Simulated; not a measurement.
A run for the program: R-wB97X-V/def2-TZVPPD on C3H6 (SMILES C=CC). Files ending in .json are basis or fitting sets from the Basis Set Exchange.

Input:
```yaml
crystal:
  periodic: [false, false, false]
  atoms:
    - {symbol: C, position_ang: [0.12427243, -1.01156106, 4.23752655]}
    - {symbol: C, position_ang: [-0.52054549, 0.11574394, 3.95960593]}
    - {symbol: C, position_ang: [0.12427981, 1.43046115, 3.66011680]}
    - {symbol: H, position_ang: [1.20751512, -1.04861730, 4.27947602]}
    - {symbol: H, position_ang: [-0.40460381, -1.93402214, 4.44072770]}
    - {symbol: H, position_ang: [-1.60705668, 0.10213880, 3.92955673]}
    - {symbol: H, position_ang: [-0.22426761, 2.20256084, 4.35167898]}
    - {symbol: H, position_ang: [1.21107224, 1.36812152, 3.73455666]}
    - {symbol: H, position_ang: [-0.13617607, 1.75959089, 2.65072075]}
basis:
  gaussian:
    orbitals: def2-TZVPPD.json
hamiltonian:
  xc: {name: wB97X-V}
scf: {lower_state_search: off}
```

Problem. What total energy does the run end on?

Solution. -117.9125 hartree.

Problem. How many basis functions does it have, and what does it roughly cost on one machine?

Solution. 213 functions; very roughly 5 core-seconds.
